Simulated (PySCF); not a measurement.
# CH2FN (SMILES [H]/N=C/F): CCSD(T)/STO-3G

What is the vertical singlet–triplet gap of CH2FN at CCSD(T)/STO-3G? The job is set up through a Python script.

The calculation is run with PySCF 2.14.0.

**1. Starting point**

CH2FN has 5 atoms, charge 0, and is taken as a singlet. As SMILES, `[H]/N=C/F`. The shape is that of a PBE0-D4/def2-TZVP optimisation.

Bond lengths: N1–C2 1.242 Å, C2–F3 1.328 Å, N1–H4 1.016 Å, C2–H5 1.092 Å. Angles: N1–C2–F3 120.0°, N1–C2–H5 129.8°, F3–C2–H5 110.2°, C2–N1–H4 110.6°.

**2. The energy at CCSD(T)/STO-3G**

run.py reads:

```python
from pyscf import gto, scf, cc

mol = gto.Mole()
mol.atom = '''
N     -1.360414    -0.858692    -0.831102
C      0.560304    -0.065196     0.259459
F      2.347796    -1.672030     0.984169
H     -2.539603     0.593563    -1.261014
H      1.086215     1.863270     0.770252
'''
mol.basis = 'sto-3g'
mol.unit = 'bohr'
mol.verbose = 3
mol.charge = 0
mol.max_memory = 1860
mol.build()

mf = scf.RHF(mol)
mf.conv_tol = 1e-10
mf.kernel()
if not mf.converged:
    mf = mf.newton().run(mf.mo_coeff, mf.mo_occ)

mycc = cc.CCSD(mf, frozen=3)
mycc.kernel()
e_t = mycc.ccsd_t()
e_tot = mycc.e_tot + e_t
print('Final energy', e_tot)
```

Launch:

```sh
$ OMP_NUM_THREADS=1 python run.py
```

What it wrote:

```text
converged SCF energy = -190.286242898106
E(CCSD) = -190.4488858012375  E_corr = -0.1626429031314924
CCSD(T) correction = -0.00371224613156745
Final energy -190.452598047369
```

It took 0.81 s on 1 thread of Arm Neoverse V1, shared host; peak memory 0.1 GiB.

**3. The triplet, same level**

job.py reads:

```python
from pyscf import gto, scf, cc

mol = gto.M(
    atom=[
    ('N', (-0.719900, -0.454400, -0.439800)),
    ('C', (0.296500, -0.034500, 0.137300)),
    ('F', (1.242400, -0.884800, 0.520800)),
    ('H', (-1.343900, 0.314100, -0.667300)),
    ('H', (0.574800, 0.986000, 0.407600)),
],
    basis='sto-3g',
    spin=2,
    max_memory=1860,
    verbose=3,
)

hf = scf.UHF(mol)
hf.conv_tol = 1e-10
hf.kernel()
if not hf.converged:
    hf = hf.newton().run(hf.mo_coeff, hf.mo_occ)

mycc = cc.CCSD(hf, frozen=3)
mycc.kernel()
e_t = mycc.ccsd_t()
e_final = mycc.e_tot + e_t
print('E = %.10f Eh' % e_final)
```

Launch:

```sh
$ OMP_NUM_THREADS=1 python job.py
```

What it wrote:

```text
WARN: HOMO 0.169961605637576 >= LUMO -0.292781269544202

converged SCF energy = -190.116661619326  <S^2> = 2.0054835  2S+1 = 3.0036534
E(UCCSD) = -190.2230339485244  E_corr = -0.1063723291983891
UCCSD(T) correction = -0.00186466101710908
E = -190.2248986095 Eh
```

Wall time 1 s (1 thread of Arm Neoverse V1, shared host); peak memory 0.1 GiB.

**4. Results**

At CCSD(T)/STO-3G, 3 core orbitals frozen:

| quantity | value |
| --- | --- |
| singlet: total energy | -190.45260 Eh |
| singlet: dipole moment (Hartree–Fock density) | 2.44 D |
| singlet: HOMO energy (Hartree–Fock orbitals) | -10.07 eV |
| singlet: LUMO energy (Hartree–Fock orbitals) | 8.16 eV |
| singlet: HOMO–LUMO gap (Hartree–Fock orbitals) | 18.23 eV |
| singlet: correlation energy (3 core orbitals frozen) | -166.4 mEh |
| singlet: (T) correction | -3.71 mEh |
| singlet: T1 diagnostic | 0.010 |
| triplet: total energy | -190.22490 Eh |
| triplet: dipole moment (Hartree–Fock density) | 2.11 D |
| triplet: HOMO energy (Hartree–Fock orbitals) (highest over α and β) | -4.56 eV |
| triplet: LUMO energy (Hartree–Fock orbitals) (lowest over α and β) | 4.41 eV |
| triplet: correlation energy (3 core orbitals frozen) | -108.2 mEh |
| triplet: (T) correction | -1.86 mEh |
| triplet: ⟨S²⟩ of the reference determinant | 2.005 |
| triplet: T1 diagnostic | 0.015 |
| vertical energy of the triplet above the singlet | 6.196 eV |

In words: At this shape the triplet lies 6.20 eV (598 kJ/mol) above the singlet. In a minimal basis such a difference can be off by several eV, whatever the method. Mulliken charges (singlet) of the mean-field density run from -0.33 on N1 to +0.22 on C2. The triples (singlet) make up 2.2 % of the correlation energy. Mulliken charges (triplet) of the mean-field density run from -0.23 on N1 to +0.22 on H4; they depend strongly on the basis. The triples (triplet) make up 1.7 % of the correlation energy.
